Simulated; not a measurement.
Input:

Input:
```yaml
crystal:
  periodic: [false, false, false]
  atoms:
    - {symbol: B, position_ang: [-0.00000000, -0.00000000, -0.20551333]}
    - {symbol: H, position_ang: [0.00000000, 0.00000000, 1.02756663]}
basis:
  gaussian:
    orbitals: aug-cc-pVTZ
magnetization: {spin_polarized: false}
correlation: {method: ccsd_t, electrons: outside_noble_gas}
```

What final total energy does it print?

-25.23148 Eh (CCSD(T)/aug-cc-pVTZ). The basis has 69 functions.
